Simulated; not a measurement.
Problem. Name a neutral molecule of C, F and H with size of the dipole moment (ωB97M-V/def2-TZVPP) between 1.90 and 2.20 D and size of the dipole moment (B3LYP/def2-TZVPP) between 1.90 and 2.20 D (PBE0-D4/def2-TZVP geometry).

Solution. `FCC(F)(F)F` (1.97 D, 1.98 D); `FC1C=CC1` (1.94 D, 1.94 D); `FC1C=CCC1` (2.03 D, 2.05 D); `C=CC(F)F` (2.11 D, 2.12 D); `FCCCF` (2.02 D, 2.03 D); `FCC#CCF` (2.17 D, 2.19 D). Other molecules can fit too; these were computed, each in one conformer that needn't be the lowest.

B3LYP here is the variant with VWN-RPA as its local correlation; programs differ in this.

Wall times of runs on species here: PBE0-D4/def2-TZVP vibrational analysis (6 runs), 81 s to 7.9 min each. They ran on 2 to 4 threads of various AMD EPYC and Arm Neoverse processors (where recorded). Some shared hosts; development build.
